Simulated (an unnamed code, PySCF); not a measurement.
Pair of molecules: HCl (SMILES Cl) (first 2 atoms) with HCl (SMILES Cl); geometry from B3LYP-D3(BJ)/def2-TZVP.
(charge 0, multiplicity 1):
| atom | x (Å) | y (Å) | z (Å) |
|---|---|---|---|
| Cl | -0.1630 | 0.3794 | -0.1016 |
| H | 0.9635 | -0.2287 | -0.1961 |
| Cl | 0.3786 | 0.1371 | 3.5999 |
| H | 0.0056 | 0.3224 | 2.3810 |

Monomers are frozen at their geometry in the pair; levels with a basis set take the counterpoise correction. Rows marked so take none.

Rows in 3-21G, 6-31G* carry no dispersion term and start afresh at each structure (6-31G* with six Cartesian d functions). MP2/6-31G* freezes PySCF's default core.

Run with the unnamed code with Gaussian orbitals; PySCF for 3-21G rows, 6-31G* rows, the dispersion terms.

Question: One of these levels gives -127.9 meV for the interaction energy. Which one is it?
(A) B3LYP/3-21G (no counterpoise)
(B) MP2/6-31G* (no counterpoise)
(C) revPBE-D3(BJ)/def2-TZVPPD

Answer: A, B3LYP/3-21G (no counterpoise). The others give -93.8 (revPBE-D3(BJ)/def2-TZVPPD), -69.9 (MP2/6-31G* (no counterpoise))
